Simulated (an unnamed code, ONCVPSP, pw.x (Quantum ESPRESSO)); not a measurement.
# Equation-of-state test of one ONCV potential (Ra)

* Element: Ra (Z = 88)
* Generator: ONCVPSP 4.0.1
* Type: optimised norm-conserving Vanderbilt (ONCV)
* Functional: PBEsol
* Relativity: scalar-relativistic
* Frozen core: [Xe] 4f14 5d10
* Valence charge: 10
* Reference configuration: 6s2 6p6 7s2
* Partial waves: 6s+7s: rc 2.40 bohr, ncon 4, nbas 8, qcut 4.7 1/bohr, 2 projectors; 6p: rc 2.85 bohr, ncon 4, nbas 7, qcut 5.3 1/bohr, 2 projectors, debl 3.4 Ha; d scattering state at 0.03 Ha: rc 2.40 bohr, ncon 4, nbas 7, qcut 4.5 1/bohr, 2 projectors, debl 2 Ha
* Local potential: polynomial inside 2.10 bohr (lpopt 1, dvloc0 4 Ha)
* Core correction: Teter function, parameters optimised by the program

In the d channel the program set the typed energies aside and used 0.050, 2.050 Ha.

Crystal test: fcc Ra in pw.x 7.5, no spin, 9³ k-points, Fermi–Dirac smearing 0.01 Ry, cutoffs 50/200 Ry. The reference is all-electron LAPW (unnamed code) with the same functional, mesh and smearing; V0 and B0 come from Birch–Murnaghan fits to the pressures at five volumes. Errors are pseudo minus all-electron; Δ is the rms difference of the E(V) curves that follow from these fits, minima aligned, over ±6 % about the mean V0. Mesh and smearing are coarse, so the numbers serve the comparison and aren't converged zero-temperature values; the lattice is a test structure that the element need not adopt.

```json
{"V (Å³/atom)": "64.820", "P all-electron (GPa)": "0.04", "P pseudo (GPa)": "0.13"}
{"V (Å³/atom)": "66.526", "P all-electron (GPa)": "-0.15", "P pseudo (GPa)": "-0.08"}
{"V (Å³/atom)": "68.232", "P all-electron (GPa)": "-0.33", "P pseudo (GPa)": "-0.27"}
{"V (Å³/atom)": "69.938", "P all-electron (GPa)": "-0.50", "P pseudo (GPa)": "-0.43"}
{"V (Å³/atom)": "71.644", "P all-electron (GPa)": "-0.64", "P pseudo (GPa)": "-0.59"}
```

All-electron: a0 = 6.389 Å (V0 = 65.19 Å³/atom), B0 = 7.8 GPa.

Pseudopotential: mean pressure error (GPa): +0.07; a0 (Å): 6.411; a0 error (%): +0.35; B0 error (%): +1.7; Δ (meV/atom): 1.2.

**Question.** At the middle volume, how do free energy and pressure move when the wave cutoff is lowered (ecutrho kept at four times it)?

**Answer.**

```
cutoff (Ry)  shift of F (meV/atom)  shift of P (GPa)
         22                   +3.8             -0.09
         30                   +0.4             -0.00
         40                   +0.1             +0.00
```

The run at the middle volume (35 k-points, 7 iterations) took about 8.3 s on one core of a shared host (Intel(R) Xeon(R) 6975P-C, 128 threads, 992 GiB, load 33).
